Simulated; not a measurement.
Two isomers of C7H8: A = `C1[C@H]2[C@@H]3[C@H]2[C@@H]2[C@H]1[C@H]32`, B = `C=C1C=CCC=C1`.

Computed with an electronic-structure code on PBE0-D4/def2-TZVP structures; ΔE is electronic, products minus reactants. CBS: MP2 limit from def2 TZ/QZ plus the TZ coupled-cluster correction, frozen cores. DFT in def2-TZVPP. B3LYP here is the variant with VWN-RPA as its local correlation; programs differ in this.

A:

```xyz
15

C    -0.737    1.222    0.318
C     0.331    0.961   -0.711
C     1.303   -0.079   -0.215
C     0.244   -0.455   -1.218
C    -0.528   -1.207   -0.120
C    -0.816   -0.156    0.920
C     0.531   -0.830    0.883
H    -0.432    1.977    1.049
H    -1.683    1.531   -0.135
H     0.688    1.734   -1.379
H     2.375   -0.021   -0.335
H     0.348   -0.743   -2.254
H    -1.077   -2.131   -0.226
H    -1.497   -0.393    1.728
H     0.949   -1.409    1.693
```

B:

```xyz
15

C    -0.298   -1.990    1.377
C    -0.134   -0.895    0.619
C     1.009   -0.006    0.784
C     1.179    1.084    0.035
C     0.223    1.491   -1.032
C    -0.933    0.562   -1.175
C    -1.088   -0.524   -0.417
H    -1.152   -2.643    1.245
H     0.419   -2.255    2.145
H     1.734   -0.261    1.550
H     2.047    1.717    0.194
H     0.752    1.578   -1.993
H    -0.140    2.512   -0.837
H    -1.670    0.799   -1.935
H    -1.948   -1.170   -0.560
```

**Question.** Which is lower in electronic energy at CCSD(T)/CBS, and by how much? (Estimate.)

**Answer.** The calculation gave: B, by 167.0 kJ/mol.

**Question.** Give E(B) − E(A) in kJ/mol with r2SCAN-D4, B3LYP-D4, CCSD/def2-TZVPP, HF/def2-TZVPP, B2PLYP, PBE-D4, B3LYP. (Best estimate.)

**Answer.** The calculation gave: r2SCAN-D4 -168.4, B3LYP-D4 -209.8, CCSD/def2-TZVPP -163.4, HF/def2-TZVPP -213.1, B2PLYP -189.4, PBE-D4 -155.8, B3LYP -209.4. None reverses the order clearly.

**Question.** Does the order hold for the free energy at 298.15 K (harmonic terms from PBE0-D4)? (An estimate is asked.)

**Answer.** The program gave: Yes: G(B) − G(A) = -175.4 kJ/mol.

Largest T1 diagnostic: 0.011.

At CCSD(T), def2-SVP lies +10.6 kJ/mol from the extrapolated value and def2-TZVPP +1.1 kJ/mol. In def2-TZVPP, CCSD(T) changes the Hartree–Fock value by +47.1 kJ/mol (the triples alone add −2.6 kJ/mol) and MP2 changes it by +76.6 kJ/mol.

Wall-clock times of runs on species here (15 atoms): PBE0-D4/def2-TZVPP single point (2 runs), 2.5 to 4.4 s each; CCSD(T)/def2-SVP single point (2 runs), 1.9 to 6.5 s each; PBE-D4/def2-TZVPP single point (2 runs), 3.1 to 7 s each; B3LYP-D4/def2-TZVPP single point (2 runs), 2.8 to 11 s each; PBE0-D4/def2-TZVP relaxation (2 runs), 14 to 25 s each; PBE0-D4/def2-TZVP vibrational analysis (2 runs), 3.2 to 3.8 min each. They ran on one NVIDIA H100 GPU, with 2 threads of AMD EPYC 7R13. The hosts and some GPUs were shared, so the times are rough. The program was a development build.
